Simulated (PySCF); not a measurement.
Donors bound to B(Cl)3. Isolated molecules, 0 K electronic values unless said otherwise. One relaxed conformer stands for each flexible species; it need not be the lowest. Strings in code marks are SMILES.

The numbers are results of PBE-D3(BJ)/def2-TZVP // B3LYP-D3(BJ)/def2-SVP run with PySCF, not measurements. All candidates: neutral, multiplicity 1. Excitations are Tamm–Dancoff values on a coarser integration grid. The basis has no diffuse functions, so Rydberg states are missing or too high.

```json
{
  "S1 excitation (TDA)": "6.22 eV",
  "HOMO–LUMO gap": "6.20 eV",
  "HOMO": "-6.66 eV"
}
```

### Question
Identify which member has these values.
A) `ClB(Cl)Cl`
B) [B(Cl)3(O(CH3)2)]
C) [B(Cl)3(NH3)]
D) `CN(C)C`

### Answer
B, [B(Cl)3(O(CH3)2)]. The others give [B(Cl)3(NH3)]: 5.52 eV, 5.52 eV, -6.65 eV; `ClB(Cl)Cl`: 5.08 eV, 5.00 eV, -7.67 eV; `CN(C)C`: 5.18 eV, 5.10 eV, -4.74 eV
